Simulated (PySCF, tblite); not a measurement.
# A complex of boron trichloride and dimethyl sulfide

A gas-phase complex of boron trichloride and dimethyl sulfide; neutral, singlet. The structure comes from a short search (6 tight-binding starts) and was relaxed by PBE0-D3(BJ)/def2-SVPD; another way of binding may lie lower. No frequency run checks that it is a minimum.

| part | name | SMILES | atoms | charge | multiplicity |
| --- | --- | --- | --- | --- | --- |
| 1 | boron trichloride | ClB(Cl)Cl | 1–4 | 0 | 1 |
| 2 | dimethyl sulfide | CSC | 5–13 | 0 | 1 |

```csv
atom,part,x (Å),y (Å),z (Å)
Cl1,1,-1.058,-1.060,0.060
B2,1,0.302,-0.932,1.272
Cl3,1,-0.010,0.313,2.577
Cl4,1,1.961,-0.784,0.524
C5,2,-1.208,-2.784,3.046
S6,2,0.336,-2.744,2.124
C7,2,1.532,-2.542,3.452
H8,2,-2.016,-2.768,2.305
H9,2,-1.247,-3.711,3.630
H10,2,-1.273,-1.897,3.690
H11,2,1.263,-1.667,4.057
H12,2,2.506,-2.383,2.974
H13,2,1.550,-3.459,4.053
```

| contact | kind (by geometry) | distance (Å) | angle (°) |
| --- | --- | --- | --- |
| B2···S6 | bond | 2.002 | - |

The parts are joined by the bond B2–S6, so these are energies of forming such bonds; deforming the relaxed parts to their shape in the adduct costs 22.4 kcal/mol, which the interaction energies leave out.

Interaction energies are complex less parts, with the parts frozen as they stand in it; counterpoise-corrected, in kcal/mol (PySCF).

(1) How strongly do the parts interact, level by level?

(2) What holds them together? Decompose the wB97M-D3(BJ)/def2-SVPD energy: frozen parts, their antisymmetrised product, then relaxation.

The parts were also relaxed and run alone, at the levels used for the complex: shieldings by PBE0/pcSseg-1; core levels by delta-SCF with SCAN, pcX-2 on the ionised atom and pcseg-1 elsewhere, spin-free X2C (2p3/2 is the spin-free 2p value less a third of a first-order spin-orbit splitting).

(3) How do these values change when the complex forms?

## Answers

(1) 
```json
{"level": "wB97M-D3(BJ)/def2-SVPD", "interaction": "-39.26", "superposition error removed": "-3.31"}
{"level": "PBE0-D3(BJ)/def2-SVPD", "interaction": "-42.62", "superposition error removed": "-3.52"}
```

(2) electrostatic -90.5, Pauli repulsion +149.2, orbital relaxation -95.6, dispersion correction -5.6 kcal/mol, which sum to the value before the counterpoise correction; the Pauli term holds the exchange-correlation of the frozen density too. Of the attraction, 50 % is orbital relaxation, 47 % is electrostatic, 3 % is dispersion correction.

(3) 
```json
{"property": "shielding of B2 (ppm)", "alone": "49.5", "in the complex": "91.0", "change": "+41.5"}
{"property": "shielding of S6 (ppm)", "alone": "594.8", "in the complex": "499.3", "change": "-95.6"}
{"property": "Cl1 2p3/2 core level (eV)", "alone": "207.10", "in the complex": "205.45", "change": "-1.64"}
{"property": "B2 1s core level (eV)", "alone": "199.89", "in the complex": "198.40", "change": "-1.49"}
{"property": "S6 2p3/2 core level (eV)", "alone": "169.16", "in the complex": "171.42", "change": "+2.26"}
```

The core-hole state of B2 is spin-contaminated (⟨S²⟩ 0.81 against 0.75 for a pure doublet), so that value and differences from it are less sure.

The 4 runs behind this took 3.1 min in all, one thread each of Arm Neoverse V1 on a shared host, launched as `OMP_NUM_THREADS=1 python cluster_run.py task.json out`.
